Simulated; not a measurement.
# [AlH4]− (SMILES [H][Al-]([H])([H])[H]) at 6 levels

Wanted: a comparison of 6 runs (HF/3-21G, HF/6-31G, UHF/3-21G, BCCD(T)/6-31G, CCSDT(Q)/3-21G, CCSDTQ/6-31G) of [AlH4]−. 

Program for the calculation: unnamed code.

6 further runs of the same task are left out: 6 that didn't finish.

### 1 The molecule

The species is [AlH4]− (5 atoms), meant as a singlet with charge -1. As SMILES, `[H][Al-]([H])([H])[H]`. The H2–Al1 distance was set to 4.068 Å, away from the relaxed value. At this shape a bond of the SMILES string is far longer than usual.

Bond lengths: Al1–H3 1.628 Å, Al1–H4 1.628 Å, Al1–H5 1.628 Å. Angles: H3–Al1–H4 109.3°, H3–Al1–H5 109.5°, H4–Al1–H5 109.6°.

### 2 The energy at HF/3-21G (run 1)

Contents of run.yaml:

```yaml
basis:
  gaussian: {orbitals: 3-21G.json}
crystal:
  periodic: [false, false, false]
  atoms:
    - symbol: Al
      position_ang: [-0.022915, 0.026280, -2.440617]
    - symbol: H
      position_ang: [0.012860, -0.019320, 1.627070]
    - symbol: H
      position_ang: [1.508575, 0.040360, -2.993487]
    - symbol: H
      position_ang: [-0.795375, 1.361480, -2.960747]
    - symbol: H
      position_ang: [-0.789005, -1.299360, -2.994657]
hamiltonian: {xc: hf}
accuracy: high
total_charge: -1
```

The basis set 3-21G is read from a file made from the Basis Set Exchange's data (not shown).

Launch:

```
$ dft run run.yaml --threads 1 --pin off --max-ram 2610MiB --events-out events.jsonl --progress --plain --runs-dir runs
```

The log of the run:

```text
Warning: RAYON_NUM_THREADS=1 ignored (pool sized by the plan → 1); use --threads N
Functional definition: HF
  name "HF"
  exchange = exact_x
  correlation = 0
408 factors; integrals over basis functions are off by at most 4.0e-9 eV
mean field evaluation 1: about -6603.4057 eV, gradient 1.3e1 eV
mean field evaluation 2: about -6603.4070 eV, gradient 1.3e1 eV
mean field evaluation 4: about -6604.9181 eV, gradient 7.6e-1 eV
mean field evaluation 8: about -6604.9210 eV, gradient 9.9e-4 eV
mean field -6604.92100364 eV, -242.7263699075 hartree, gradient 9.6e-8 eV, S^2 0.000000; 0 other end points of the search recorded, 0 dependent functions left out
reference -6604.92100364 eV, -242.7263699075 hartree; 9, 9 occupied and 12, 12 virtual orbitals, 408 factors
Total energy: -6604.92100364 eV, -242.7263699075 hartree
```

Wall time 0.12 s (1 thread of Arm Neoverse V1, shared host).

### 3 A single-point energy at HF/6-31G (run 2)

Contents of in.yaml:

```yaml
basis:
  gaussian:
    orbitals: 6-31G
crystal:
  periodic: [false, false, false]
  atoms:
    - symbol: Al
      position_ang: [-0.022915, 0.026280, -2.440617]
    - symbol: H
      position_ang: [0.012860, -0.019320, 1.627070]
    - symbol: H
      position_ang: [1.508575, 0.040360, -2.993487]
    - symbol: H
      position_ang: [-0.795375, 1.361480, -2.960747]
    - symbol: H
      position_ang: [-0.789005, -1.299360, -2.994657]
hamiltonian:
  xc: hf
total_charge: -1
accuracy: high
```

Launch:

```
$ dft run in.yaml --threads 1 --pin off --max-ram 2610MiB --events-out events.jsonl --progress --plain --runs-dir runs
```

The log of the run:

```text
Warning: RAYON_NUM_THREADS=1 ignored (pool sized by the plan → 1); use --threads N
[... 4 set-up lines as earlier in the session ...]
467 factors; integrals over basis functions are off by at most 4.1e-9 eV
mean field evaluation 1: about -6639.3915 eV, gradient 1.2e1 eV
mean field evaluation 2: about -6639.3936 eV, gradient 1.2e1 eV
mean field evaluation 4: about -6640.8300 eV, gradient 7.1e-1 eV
mean field evaluation 8: about -6640.8321 eV, gradient 8.1e-4 eV
mean field -6640.83211892 eV, -244.0460790526 hartree, gradient 6.5e-8 eV, S^2 0.000000; 0 other end points of the search recorded, 0 dependent functions left out
reference -6640.83211892 eV, -244.0460790526 hartree; 9, 9 occupied and 12, 12 virtual orbitals, 467 factors
Total energy: -6640.83211892 eV, -244.0460790526 hartree
```

It took 0.16 s on 1 thread of Arm Neoverse V1, shared host.

Runs 3 to 5 aren't shown in full; the table further down has their settings and results.

### 4 A single-point energy at CCSDTQ/6-31G (run 6)

Contents of job.yaml:

```yaml
crystal:
  periodic: [false, false, false]
  atoms:
    - {symbol: Al, position_ang: [-0.022915, 0.026280, -2.440617]}
    - {symbol: H, position_ang: [0.012860, -0.019320, 1.627070]}
    - {symbol: H, position_ang: [1.508575, 0.040360, -2.993487]}
    - {symbol: H, position_ang: [-0.795375, 1.361480, -2.960747]}
    - {symbol: H, position_ang: [-0.789005, -1.299360, -2.994657]}
basis:
  gaussian:
    orbitals: 6-31G
total_charge: -1
magnetization:
  spin_polarized: false
correlation:
  method: ccsdtq
  frozen_orbitals: {Al: 5, H: 0}
accuracy: high
scf:
  omitted_lower_state_checks: [cluster_reference, increment]
```

Launch:

```
$ dft run job.yaml --threads 1 --pin off --max-ram 2610MiB --events-out events.jsonl --progress --plain --runs-dir runs
```

The log of the run:

```text
Warning: RAYON_NUM_THREADS=1 ignored (pool sized by the plan → 1); use --threads N
[... 11 lines left out ...]
5 core orbitals not correlated: weight in the atoms' cores, before any rotation towards them, 1.000 or more for the frozen orbitals, at most 0.000 for the correlated occupied ones
[... 27 lines left out ...]
WARN: these amplitudes may be one of several solutions (largest doubles amplitude 0.54, level shift 0.00 eV)
Total energy: -6643.77009965 eV, -244.1540478530 hartree
Checks for a lower state left out: cluster_reference, increment
```

Wall time 6.3 s (1 thread of Arm Neoverse V1, shared host); peak memory 0.11 GiB.

### 5 All runs side by side

```tsv
run	level	frozen core orbitals	energy (Eh)	wall time
1	HF/3-21G	–	-242.726370	0.12 s
2	HF/6-31G	–	-244.046079	0.16 s
3	UHF/3-21G	–	-242.772679	0.2 s
4	BCCD(T)/6-31G	5	-244.153058	0.28 s
5	CCSDT(Q)/3-21G	5	-242.842542	0.42 s
6	CCSDTQ/6-31G	5	-244.154048	6.3 s
```

### 6 What came out

| quantity | value |
| --- | --- |
| run 6: total energy | -244.15405 Eh |
| run 6: correlation energy (5 core orbitals frozen) | -108.0 mEh |
| run 6: T1 diagnostic | 0.122 |

What this shows: Below the HF energy at the same shape and in the same basis (6-31G): BCCD(T) -107.0 mEh; CCSDTQ -108.0 mEh. In runs 4, 5, 6 the log says that unrestricted orbitals would lower the reference, so the values rest on an unstable closed-shell determinant (other closed-shell runs at this shape may share the fault). Spin contamination of the reference: run 3 ⟨S²⟩ = 0.94. Where it is this large, the reference is a mixture of spin states, and values that rest on it are in doubt. All runs together took 7.5 s, the longest 6.3 s.
